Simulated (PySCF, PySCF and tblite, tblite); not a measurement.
**C₂H₄ClF: conformers and averaged spectra**

Aim: find the conformers of C₂H₄ClF (`FCCCl`), weigh them, and average their properties.

Programs: PySCF 2.14.0 with density-fitted response routines of our own, and tblite 0.8.0. All values are computed, except where a source is named. Atoms count from 0 throughout.

## 1. The molecule as given

8 atoms, charge 0, multiplicity 1; geometry from: MMFF94s geometry.

Bonds of the start (Å): C1–C2 1.53, C1–H4 1.11, C1–H5 1.09, C2–Cl3 1.77, C2–H6 1.08, C2–H7 1.09, F0–C1 1.36.

## 2. GFN2-xTB relaxation, conformer 1

What the job is given:

```
{"job": {"xc": "GFN2-xTB", "basis": "xTB", "kind": "relax"}, "charge": 0, "multiplicity": 1}
F     -1.620400    -0.750200    -0.168300
C     -0.737200     0.245900     0.093000
C      0.674000    -0.299900    -0.117100
Cl     1.886300     0.955300     0.207100
H     -0.885900     0.554300     1.146900
H     -0.958600     1.082300    -0.563000
H      0.856700    -1.151200     0.527200
H      0.794000    -0.627100    -1.150300
```

Command:

```sh
$ OMP_NUM_THREADS=1 python ens_run.py task.json out
```

One launch serves the whole session.

The log of the run:

```text
step      E/eV     max force
  0    -424.41396    0.892
  1    -424.42448    0.156
  2    -424.42544    0.118
  3    -424.42734    0.115
  4    -424.42776    0.074
  5    -424.42803    0.047
  6    -424.42824    0.056
  7    -424.42849    0.050
  8    -424.42864    0.037
  9    -424.42864    0.037
 10    -424.42870    0.031
 11    -424.42880    0.026
 12    -424.42886    0.027
 13    -424.42892    0.024
 14    -424.42895    0.016
 15    -424.42898    0.019
 16    -424.42900    0.018
 17    -424.42903    0.012
 18    -424.42904    0.011
 19    -424.42906    0.008
 20    -424.42906    0.007
 21    -424.42906    0.005
 22    -424.42907    0.003
```

Gain 0.015 eV; displacement 0.02 Å root mean square.

GFN2-xTB relaxation, conformer 2:

What the job is given:

```
{"job": {"xc": "GFN2-xTB", "basis": "xTB", "kind": "relax"}, "charge": 0, "multiplicity": 1}
F     -0.834800     0.686800     1.350000
C     -0.741000     0.267600     0.054000
C      0.620700    -0.401200    -0.142300
Cl     1.928800     0.807500    -0.100900
H     -0.887500     1.119300    -0.591000
H     -1.547800    -0.456100    -0.110700
H      0.809300    -1.131200     0.633900
H      0.661300    -0.883200    -1.117600
```

The log of the run:

```text
step      E/eV     max force
  0    -424.35667    0.802
  1    -424.36651    0.171
  2    -424.36793    0.132
  3    -424.37062    0.091
  4    -424.37117    0.065
  5    -424.37155    0.063
  6    -424.37174    0.054
  7    -424.37198    0.045
  8    -424.37219    0.050
  9    -424.37241    0.040
 10    -424.37259    0.036
 11    -424.37259    0.036
 12    -424.37266    0.031
 13    -424.37278    0.025
 14    -424.37282    0.021
 15    -424.37288    0.024
 16    -424.37294    0.025
 17    -424.37305    0.044
 18    -424.37320    0.054
 19    -424.37340    0.049
 20    -424.37362    0.045
 21    -424.37384    0.041
 22    -424.37405    0.054
 23    -424.37427    0.059
 24    -424.37447    0.045
 25    -424.37462    0.039
 26    -424.37470    0.021
 27    -424.37473    0.015
 28    -424.37475    0.013
 29    -424.37477    0.011
 30    -424.37478    0.009
 31    -424.37479    0.009
 32    -424.37480    0.008
 33    -424.37480    0.007
 34    -424.37480    0.006
 35    -424.37481    0.007
 36    -424.37481    0.003
```

The energy fell by 0.018 eV, and the atoms moved 0.06 Å (root mean square).

## 3. DFT optimisation, start 1: PBE0-D3(BJ)/def2-SVP

What the job is given:

```
{"job": {"kind": "geom", "xc": "PBE0", "basis": "def2-SVP", "d3": "d3bj", "grid": 1, "maxiter": 40}, "charge": 0, "multiplicity": 1}
F     -1.647731    -0.739791    -0.164318
C     -0.728272     0.242286     0.101820
C      0.670101    -0.310272    -0.126960
Cl     1.863143     0.961969     0.215478
H     -0.873356     0.547829     1.142696
H     -0.943710     1.078346    -0.570800
H      0.870057    -1.148386     0.541141
H      0.798824    -0.622569    -1.163621
```

The log of the run:

```text
step      E/eV     max force
  0    -17361.82844   0.6432
  1    -17361.84595   0.1084
  2    -17361.84655   0.0162
```

It took 4.3 s on 1 thread of Arm Neoverse V2, shared host; peak memory 0.32 GiB.

Gain 0.018 eV; displacement 0.02 Å root mean square.

## 4. DFT optimisation, start 2: PBE0-D3(BJ)/def2-SVP

What the job is given:

```
{"job": {"kind": "geom", "xc": "PBE0", "basis": "def2-SVP", "d3": "d3bj", "grid": 1, "maxiter": 40}, "charge": 0, "multiplicity": 1}
F     -0.899323     0.634454     1.368466
C     -0.733476     0.261434     0.061913
C      0.617764    -0.399210    -0.143537
Cl     1.935198     0.807410    -0.174215
H     -0.840941     1.164432    -0.546747
H     -1.537423    -0.448483    -0.165077
H      0.829842    -1.088902     0.673138
H      0.637416    -0.921722    -1.098508
```

The log of the run:

```text
step      E/eV     max force
  0    -17361.79011   0.8556
  1    -17361.81747   0.3996
  2    -17361.82085   0.1893
  3    -17361.82538   0.1025
  4    -17361.82583   0.0484
  5    -17361.82592   0.0067
```

Wall time 8.4 s (1 thread of Arm Neoverse V2, shared host); peak memory 0.32 GiB.

The energy fell by 0.036 eV, and the atoms moved 0.09 Å (root mean square).

## 5. Shieldings, conformer 1: PBE0/pcSseg-1

What the job is given:

```
{"job": {"xc": "PBE0", "basis": "pcSseg-1", "kind": "nmr", "pop": true}, "charge": 0, "multiplicity": 1}
F     -1.640363    -0.760706    -0.172175
C     -0.736191     0.232202     0.099188
C      0.659930    -0.304093    -0.124630
Cl     1.853317     0.971182     0.217997
H     -0.856129     0.562024     1.144347
H     -0.926379     1.092491    -0.564340
H      0.863237    -1.154200     0.540693
H      0.791634    -0.629489    -1.165645
```

The log of the run:

```text
coarse grid: 7368 points
cycle   1  E = -638.2146967572  dE =  2.830e-01  |g| = 4.352e-01  |ddm| = 2.300e+00
cycle   2  E = -638.1915211328  dE =  2.318e-02  |g| = 6.040e-01  |ddm| = 6.800e-01
cycle   3  E = -638.2468934727  dE = -5.537e-02  |g| = 4.314e-02  |ddm| = 3.887e-01
cycle   4  E = -638.2472482451  dE = -3.548e-04  |g| = 1.347e-02  |ddm| = 4.852e-02
cycle   5  E = -638.2472845757  dE = -3.633e-05  |g| = 1.979e-03  |ddm| = 1.483e-02
cycle   6  E = -638.2472852251  dE = -6.494e-07  |g| = 4.418e-04  |ddm| = 1.982e-03
final grid: 67256 points
cycle   7  E = -638.2759829191  dE = -2.244e-05  |g| = 6.253e-03  |ddm| = 1.424e-02
cycle   8  E = -638.2759783772  dE =  4.542e-06  |g| = 7.766e-03  |ddm| = 9.025e-03
cycle   9  E = -638.2759908840  dE = -1.251e-05  |g| = 1.028e-03  |ddm| = 5.144e-03
cycle  10  E = -638.2759910380  dE = -1.540e-07  |g| = 1.593e-04  |ddm| = 8.783e-04
cycle  11  E = -638.2759910418  dE = -3.821e-09  |g| = 4.411e-05  |ddm| = 1.261e-04
cycle  12  E = -638.2759910422  dE = -3.824e-10  |g| = 1.393e-05  |ddm| = 5.676e-05
converged SCF energy = -638.2759910422

GIAO shielding tensors (ppm)
atom      isotropic    diamagn.    paramagn.     s11        s22        s33       span
  0 F      409.712     470.950     -61.238    387.252    388.307    453.578     66.326
  1 C      101.650     241.546    -139.896     64.474     77.942    162.532     98.058
  2 C      139.675     247.581    -107.906    114.951    133.049    171.025     56.073
  3 Cl     910.366    1145.874    -235.508    796.271    839.530   1095.297    299.026
  4 H       26.955      27.919      -0.964     22.839     28.647     29.379      6.540
  5 H       26.950      27.905      -0.955     22.825     28.647     29.378      6.554
  6 H       27.833      28.581      -0.748     22.701     27.100     33.698     10.997
  7 H       27.833      28.572      -0.739     22.699     27.103     33.697     10.998
```

Run time: 4.1 s. Hardware: 1 thread of Arm Neoverse V2, shared host; peak memory 0.42 GiB.

Key values: HOMO -8.80 eV, LUMO 0.57 eV; dipole 0.16 D.

## 6. Single-point energy, conformer 1: PBE0/def2-TZVP

Changed since step 5:

```diff
@@ -1,2 +1,2 @@
-{"job": {"xc": "PBE0", "basis": "pcSseg-1", "kind": "nmr", "pop": true}, "charge": 0, "multiplicity": 1}
+{"job": {"xc": "PBE0", "basis": "def2-TZVP", "kind": "sp"}, "charge": 0, "multiplicity": 1}
 F     -1.640363    -0.760706    -0.172175
```

The log of the run:

```text
coarse grid: 7368 points
cycle   1  E = -638.3699623959  dE =  2.774e-01  |g| = 4.439e-01  |ddm| = 1.954e+00
cycle   2  E = -638.3413924337  dE =  2.857e-02  |g| = 6.408e-01  |ddm| = 6.466e-01
cycle   3  E = -638.4025907015  dE = -6.120e-02  |g| = 4.892e-02  |ddm| = 3.748e-01
cycle   4  E = -638.4030205528  dE = -4.299e-04  |g| = 1.741e-02  |ddm| = 5.453e-02
cycle   5  E = -638.4030807270  dE = -6.017e-05  |g| = 2.466e-03  |ddm| = 1.745e-02
cycle   6  E = -638.4030816765  dE = -9.495e-07  |g| = 6.861e-04  |ddm| = 2.261e-03
final grid: 67256 points
cycle   7  E = -638.4020408844  dE = -4.264e-05  |g| = 5.835e-03  |ddm| = 2.954e-02
cycle   8  E = -638.4020376983  dE =  3.186e-06  |g| = 6.894e-03  |ddm| = 8.002e-03
cycle   9  E = -638.4020476915  dE = -9.993e-06  |g| = 1.192e-03  |ddm| = 4.316e-03
cycle  10  E = -638.4020479179  dE = -2.265e-07  |g| = 1.731e-04  |ddm| = 8.577e-04
cycle  11  E = -638.4020479220  dE = -4.100e-09  |g| = 6.213e-05  |ddm| = 1.419e-04
cycle  12  E = -638.4020479227  dE = -6.951e-10  |g| = 1.741e-05  |ddm| = 5.798e-05
converged SCF energy = -638.4020479227
```

Wall time 2.9 s (1 thread of Arm Neoverse V2, shared host); peak memory 0.59 GiB.

This run: HOMO -8.74 eV, LUMO 0.51 eV; dipole 0.12 D.

## 7. Shieldings, conformer 2: PBE0/pcSseg-1

What the job is given:

```
{"job": {"xc": "PBE0", "basis": "pcSseg-1", "kind": "nmr", "pop": false}, "charge": 0, "multiplicity": 1}
F     -0.837775     0.733044     1.355446
C     -0.732299     0.261450     0.078814
C      0.608715    -0.381985    -0.148185
Cl     1.941429     0.798522    -0.065253
H     -0.884102     1.095416    -0.627468
H     -1.521512    -0.493954    -0.091510
H      0.798398    -1.150068     0.614725
H      0.636204    -0.853011    -1.141136
```

The log of the run:

```text
coarse grid: 7368 points
cycle   1  E = -638.2093190175  dE =  2.970e-01  |g| = 4.522e-01  |ddm| = 2.296e+00
cycle   2  E = -638.1816355882  dE =  2.768e-02  |g| = 6.421e-01  |ddm| = 7.828e-01
cycle   3  E = -638.2463518414  dE = -6.472e-02  |g| = 4.286e-02  |ddm| = 4.369e-01
cycle   4  E = -638.2467058023  dE = -3.540e-04  |g| = 1.505e-02  |ddm| = 5.044e-02
cycle   5  E = -638.2467527644  dE = -4.696e-05  |g| = 2.875e-03  |ddm| = 1.537e-02
cycle   6  E = -638.2467541235  dE = -1.359e-06  |g| = 1.309e-03  |ddm| = 3.161e-03
final grid: 67256 points
cycle   7  E = -638.2753653487  dE = -2.077e-05  |g| = 7.057e-03  |ddm| = 1.501e-02
cycle   8  E = -638.2753574709  dE =  7.878e-06  |g| = 9.229e-03  |ddm| = 1.100e-02
cycle   9  E = -638.2753765431  dE = -1.907e-05  |g| = 9.783e-04  |ddm| = 6.436e-03
cycle  10  E = -638.2753766846  dE = -1.415e-07  |g| = 2.000e-04  |ddm| = 9.108e-04
cycle  11  E = -638.2753766904  dE = -5.817e-09  |g| = 5.047e-05  |ddm| = 1.512e-04
cycle  12  E = -638.2753766909  dE = -4.670e-10  |g| = 1.474e-05  |ddm| = 5.874e-05
converged SCF energy = -638.2753766909

GIAO shielding tensors (ppm)
atom      isotropic    diamagn.    paramagn.     s11        s22        s33       span
  0 F      413.948     471.280     -57.333    373.764    420.948    447.130     73.365
  1 C      100.198     241.440    -141.242     72.611     86.463    141.521     68.909
  2 C      134.519     247.225    -112.706    111.072    136.004    156.480     45.408
  3 Cl     865.856    1145.759    -279.902    675.955    831.939   1089.674    413.719
  4 H       26.843      27.752      -0.909     22.714     26.815     31.000      8.286
  5 H       26.719      27.988      -1.269     22.329     26.745     31.084      8.755
  6 H       27.517      28.343      -0.826     22.267     26.215     34.070     11.803
  7 H       28.069      28.682      -0.613     22.293     27.251     34.662     12.370
```

It took 3.1 s on 1 thread of Arm Neoverse V2, shared host; peak memory 0.44 GiB.

In short: HOMO -8.61 eV, LUMO 0.74 eV; dipole 2.88 D.

## 8. Single-point energy, conformer 2: PBE0/def2-TZVP

Changed since step 7:

```diff
@@ -1,2 +1,2 @@
-{"job": {"xc": "PBE0", "basis": "pcSseg-1", "kind": "nmr", "pop": false}, "charge": 0, "multiplicity": 1}
+{"job": {"xc": "PBE0", "basis": "def2-TZVP", "kind": "sp"}, "charge": 0, "multiplicity": 1}
 F     -0.837775     0.733044     1.355446
```

The log of the run:

```text
coarse grid: 7368 points
cycle   1  E = -638.3638436606  dE =  2.914e-01  |g| = 4.611e-01  |ddm| = 1.948e+00
cycle   2  E = -638.3291100108  dE =  3.473e-02  |g| = 6.834e-01  |ddm| = 8.635e-01
cycle   3  E = -638.4015298436  dE = -7.242e-02  |g| = 4.759e-02  |ddm| = 4.873e-01
cycle   4  E = -638.4019322290  dE = -4.024e-04  |g| = 1.856e-02  |ddm| = 5.960e-02
cycle   5  E = -638.4020020976  dE = -6.987e-05  |g| = 3.274e-03  |ddm| = 1.796e-02
cycle   6  E = -638.4020037201  dE = -1.623e-06  |g| = 1.549e-03  |ddm| = 3.561e-03
final grid: 67256 points
cycle   7  E = -638.4014912090  dE = -4.088e-05  |g| = 7.003e-03  |ddm| = 2.749e-02
cycle   8  E = -638.4014835520  dE =  7.657e-06  |g| = 9.006e-03  |ddm| = 9.849e-03
cycle   9  E = -638.4015022035  dE = -1.865e-05  |g| = 1.125e-03  |ddm| = 5.619e-03
cycle  10  E = -638.4015024094  dE = -2.060e-07  |g| = 2.293e-04  |ddm| = 1.037e-03
cycle  11  E = -638.4015024168  dE = -7.333e-09  |g| = 7.767e-05  |ddm| = 2.018e-04
cycle  12  E = -638.4015024178  dE = -1.007e-09  |g| = 1.877e-05  |ddm| = 6.854e-05
cycle  13  E = -638.4015024178  dE = -6.344e-11  |g| = 3.667e-06  |ddm| = 1.443e-05
converged SCF energy = -638.4015024178
```

It took 3.1 s on 1 thread of Arm Neoverse V2, shared host; peak memory 0.6 GiB.

In short: HOMO -8.58 eV, LUMO 0.71 eV; dipole 2.68 D.

## 9. The ensemble: properties at PBE0/pcSseg-1

What the job is given:

```
{"job": {"study": "conf", "smiles": "FCCCl", "search": {"seed": 8718, "n_embed": 90, "ff_keep": 14, "window": 4.0, "nmax": 5, "temps": [180, 230, 298.15, 330, 400], "t_ref": 298.15, "order": 0.001, "geom": true}, "level": {"nmr": {"xc": "PBE0", "basis": "pcSseg-1"}, "sp": {"xc": "PBE0", "basis": "def2-TZVP"}}, "kind": "conf"}, "charge": 0, "multiplicity": 1}
F     -0.837775     0.733044     1.355446
C     -0.732299     0.261450     0.078814
C      0.608715    -0.381985    -0.148185
Cl     1.941429     0.798522    -0.065253
H     -0.884102     1.095416    -0.627468
H     -1.521512    -0.493954    -0.091510
H      0.798398    -1.150068     0.614725
H      0.636204    -0.853011    -1.141136
```

The log of the run:

```text
conformer  sym    E(xTB)   E(DFT)   G(298.15 K)  weight  dipole/D
    1     Cs      0.000    0.000    0.120   0.4495    0.117
    2     C1      1.473    0.332    0.000   0.5505    2.684

mean shielding (ppm) by class
class atoms           180 K      230 K   298.15 K      330 K      400 K
  0 F  0             411.76    411.919    412.044    412.083    412.147
  1 C  1            100.948    100.893    100.851    100.837    100.815
  2 C  2            137.182    136.988    136.836    136.788    136.711
  3 Cl 3            888.849    887.172    885.862    885.448     884.78
  4 H  4,5            26.87     26.863     26.858     26.857     26.854
  5 H  6,7           27.814     27.812     27.811     27.811      27.81
```

The search (ETKDG and KDG, MMFF94s, GFN2-xTB) embedded 90 structures, kept 2 distinct ones after the force field and 2 after xTB; 2 were carried on (window 4.0 kcal/mol at the search's own energies). Energies: PBE0/def2-TZVP with D3(BJ).

The conformers at 298 K:

| no. | group | mirror pair | ΔE xTB | ΔE DFT | ΔG | weight (%) | μ (D) | F0–C1–C2–Cl3 (°) | A, B, C (GHz) |
| --- | --- | --- | --- | --- | --- | --- | --- | --- | --- |
| 1 | Cs | no | 0.00 | 0.00 | 0.12 | 44.9 | 0.12 | 180 | 30.25, 2.41, 2.29 |
| 2 | C1 | yes | 1.47 | 0.33 | 0.00 | 55.1 | 2.68 | -66 | 13.67, 3.31, 2.89 |

Energies in kcal/mol. ΔG holds xTB vibrations and rotation, symmetry numbers and mirror pairs.

Weights (%) by temperature:

| no. | 180 K | 230 K | 298 K | 330 K | 400 K |
| --- | --- | --- | --- | --- | --- |
| 2 | 48.3 | 52.1 | 55.1 | 56.0 | 57.5 |
| 1 | 51.7 | 47.9 | 44.9 | 44.0 | 42.5 |

How the weights hang on the way they are made:

| scheme | 2 | 1 | mean μ (D) |
| --- | --- | --- | --- |
| DFT free energy | 55 | 45 | 1.53 |
| DFT energy, symmetry counted | 53 | 47 | 1.49 |
| DFT energy alone | 36 | 64 | 1.05 |
| xTB energy, symmetry counted | 14 | 86 | 0.48 |
| xTB free energy | 15 | 85 | 0.51 |
| lowest conformer only | 100 | 0 | 2.68 |
| equal weights | 50 | 50 | 1.40 |

Shifts against references run at the same level (13C TMS 184.4, 1H TMS 31.27, 19F CFCl3 177.2, 35Cl HCl 943 ppm of shielding), by class of atoms, at 298 K:

| atoms | environment | no. 2 | no. 1 | average |
| --- | --- | --- | --- | --- |
| C1 | sp3 CH2 bonded to F | 84.2 | 82.8 | 83.6 |
| C2 | sp3 CH2 bonded to Cl | 49.9 | 44.7 | 47.6 |
| H4, H5 | hydrogen on an sp3 CH2 bonded to F | 4.49 | 4.31 | 4.41 |
| H6, H7 | hydrogen on an sp3 CH2 bonded to Cl | 3.47 | 3.43 | 3.46 |
| F0 | fluorine on an sp3 carbon | -236.7 | -232.5 | -234.8 |
| Cl3 | chlorine bonded to C | 77 | 33 | 57 |

Effective distances for nuclear Overhauser effects, ⟨r⁻⁶⟩^(−1/6) over all pairs of two classes (Å): H4···H6 2.62.

## 10. Shieldings, conformer 1: PBE0/pcSseg-1 in cyclohexane

What the job is given:

```
{"job": {"xc": "PBE0", "basis": "pcSseg-1", "solvent": "cyclohexane", "kind": "nmr", "pop": false}, "charge": 0, "multiplicity": 1}
F     -1.640363    -0.760706    -0.172175
C     -0.736191     0.232202     0.099188
C      0.659930    -0.304093    -0.124630
Cl     1.853317     0.971182     0.217997
H     -0.856129     0.562024     1.144347
H     -0.926379     1.092491    -0.564340
H      0.863237    -1.154200     0.540693
H      0.791634    -0.629489    -1.165645
```

The log of the run:

```text
coarse grid: 7368 points
cycle   1  E = -638.2184279687  dE =  2.794e-01  |g| = 4.296e-01  |ddm| = 2.299e+00
cycle   2  E = -638.1976081204  dE =  2.082e-02  |g| = 5.868e-01  |ddm| = 6.385e-01
cycle   3  E = -638.2492734267  dE = -5.167e-02  |g| = 4.117e-02  |ddm| = 3.645e-01
cycle   4  E = -638.2495912863  dE = -3.179e-04  |g| = 1.277e-02  |ddm| = 4.516e-02
cycle   5  E = -638.2496227898  dE = -3.150e-05  |g| = 1.902e-03  |ddm| = 1.379e-02
cycle   6  E = -638.2496233900  dE = -6.002e-07  |g| = 4.135e-04  |ddm| = 1.883e-03
final grid: 67256 points
cycle   7  E = -638.2783119189  dE = -2.250e-05  |g| = 6.262e-03  |ddm| = 1.425e-02
cycle   8  E = -638.2783076464  dE =  4.272e-06  |g| = 7.689e-03  |ddm| = 8.977e-03
cycle   9  E = -638.2783199651  dE = -1.232e-05  |g| = 1.002e-03  |ddm| = 5.031e-03
cycle  10  E = -638.2783201059  dE = -1.407e-07  |g| = 1.641e-04  |ddm| = 8.179e-04
cycle  11  E = -638.2783201099  dE = -4.002e-09  |g| = 4.467e-05  |ddm| = 1.276e-04
cycle  12  E = -638.2783201103  dE = -3.847e-10  |g| = 1.364e-05  |ddm| = 5.381e-05
converged SCF energy = -638.2783201103

GIAO shielding tensors (ppm)
atom      isotropic    diamagn.    paramagn.     s11        s22        s33       span
  0 F      413.213     471.259     -58.047    389.989    392.501    457.147     67.158
  1 C      101.572     241.625    -140.053     64.274     77.433    163.009     98.735
  2 C      139.627     247.681    -108.054    114.540    132.619    171.723     57.183
  3 Cl     916.374    1145.995    -229.621    804.424    846.793   1097.907    293.483
  4 H       26.866      27.834      -0.967     22.732     28.564     29.303      6.571
  5 H       26.862      27.821      -0.959     22.719     28.565     29.302      6.584
  6 H       27.722      28.461      -0.739     22.566     26.979     33.622     11.055
  7 H       27.723      28.453      -0.730     22.566     26.983     33.621     11.056
```

Wall time 3.2 s (1 thread of Arm Neoverse V2, shared host); peak memory 0.45 GiB.

Key values: HOMO -8.76 eV, LUMO 0.66 eV; dipole 0.22 D.

## 11. Single-point energy, conformer 1: PBE0/def2-TZVP in cyclohexane

Changed since step 10:

```diff
@@ -1,2 +1,2 @@
-{"job": {"xc": "PBE0", "basis": "pcSseg-1", "solvent": "cyclohexane", "kind": "nmr", "pop": false}, "charge": 0, "multiplicity": 1}
+{"job": {"xc": "PBE0", "basis": "def2-TZVP", "solvent": "cyclohexane", "kind": "sp"}, "charge": 0, "multiplicity": 1}
 F     -1.640363    -0.760706    -0.172175
```

The log of the run:

```text
coarse grid: 7368 points
cycle   1  E = -638.3734947787  dE =  2.739e-01  |g| = 4.391e-01  |ddm| = 1.953e+00
cycle   2  E = -638.3474068549  dE =  2.609e-02  |g| = 6.247e-01  |ddm| = 6.131e-01
cycle   3  E = -638.4048944593  dE = -5.749e-02  |g| = 4.663e-02  |ddm| = 3.544e-01
cycle   4  E = -638.4052779006  dE = -3.834e-04  |g| = 1.638e-02  |ddm| = 5.044e-02
cycle   5  E = -638.4053289725  dE = -5.107e-05  |g| = 2.367e-03  |ddm| = 1.596e-02
cycle   6  E = -638.4053298361  dE = -8.636e-07  |g| = 6.394e-04  |ddm| = 2.056e-03
final grid: 67256 points
cycle   7  E = -638.4042778996  dE = -4.267e-05  |g| = 5.865e-03  |ddm| = 2.951e-02
cycle   8  E = -638.4042748905  dE =  3.009e-06  |g| = 6.854e-03  |ddm| = 7.934e-03
cycle   9  E = -638.4042848425  dE = -9.952e-06  |g| = 1.150e-03  |ddm| = 4.232e-03
cycle  10  E = -638.4042850460  dE = -2.035e-07  |g| = 1.806e-04  |ddm| = 8.051e-04
cycle  11  E = -638.4042850504  dE = -4.355e-09  |g| = 6.572e-05  |ddm| = 1.438e-04
cycle  12  E = -638.4042850511  dE = -7.717e-10  |g| = 1.667e-05  |ddm| = 5.781e-05
converged SCF energy = -638.4042850511
```

Wall time 3 s (1 thread of Arm Neoverse V2, shared host); peak memory 0.61 GiB.

Key values: HOMO -8.69 eV, LUMO 0.59 eV; dipole 0.17 D.

[end of part 1 of 3]
